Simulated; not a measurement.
Relaxations of different proposals for one formula. OH2. Multiplicity 1 throughout.

The numbers are results of PBE/cc-pVDZ, restricted, not measurements.

|  | start | first stationary point | final structure | point group | ΔE (kcal/mol) |
|---|---|---|---|---|---|
| A | bent 150 | minimum | same bonds, bent, 102° | C2v | 0.0 |
| B | bent 120 | minimum | same bonds, bent, 102° | C2v | 0.0 |
| C | linear | saddle of order 2 (D∞h; linear; against the end: sorted bond angles differing by up to 78°) | same bonds, bent, 102° | C2v | 0.0 |
| D | bent 90 | minimum | same bonds, bent, 102° | C2v | 0.0 |

A symmetric start tends to keep its symmetry and may stop on a saddle point; such points were followed down their imaginary modes. ΔE is the electronic energy of the final structure above the lowest one found. Bonds are judged by distance (1.2 times the sum of covalent radii, 1.32 for bridging hydrogen, 1.5 where pieces are held stiffly; atoms across a flat four-ring of two O, N, S or halogen bridges, and doubly bridged s-block atoms, are not joined). An optimiser finds the nearest stationary point, so a lower structure may exist.
